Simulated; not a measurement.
Ideal-gas functions of `B[O]` radical at 400 K and 1 bar, from a frequency run at PBE0-D4/def2-TZVP.

Molar mass 28.83 g/mol, point group C2v (symmetry number 2), electronic degeneracy 2, moments of inertia 2.224, 14.099, 16.323 u Å². Harmonic wavenumbers (cm⁻¹, unscaled): 554, 908, 987, 1413, 2444, 2500.

Use S(trans) = R[1.5 ln M + 2.5 ln T − 1.1517]; rotational temperatures θ = 24.2544 K / I; S(rot) = R[ln(√π/σ · √(T³/θAθBθC)) + 1.5]; for each mode x = 1.438777 ν̃/T, S = R[x/(eˣ − 1) − ln(1 − e⁻ˣ)] and H = RT x/(eˣ − 1); 1 cm⁻¹ = 0.0119627 kJ/mol; R = 8.31446 J/(mol·K).

**Question.** By hand: the entropy, in J/(mol·K).

**Answer.** Translation 156.9. Rotation: θ = 10.9058, 1.7203, 1.4859 K, giving 72.4. Vibration, mode by mode: 3.83, 1.40, 1.12, 0.32, 0.01, 0.01, in all 6.7. Electronic 5.8. Sum 241.8 J/(mol·K).

**Question.** By hand: H − E and G − E in kJ/mol, counted from the electronic energy.

**Answer.** Zero-point energy ½ × 8806 × 0.0119627 = 52.7; thermal vibration 1.9; translation, rotation and pV give 4 RT = 13.3. H − E = 67.9 kJ/mol, and G − E = 67.9 − 400 × 241.8/1000 = -28.8 kJ/mol.

Vibration gives 3 % of the entropy.

Wall-clock times of runs on this molecule (4 atoms): PBE0-D4/def2-TZVP relaxation, 4.1 s; PBE0-D4/def2-TZVP vibrational analysis, 8.5 s. They ran on 2 threads (processor not recorded). The program was a development build.
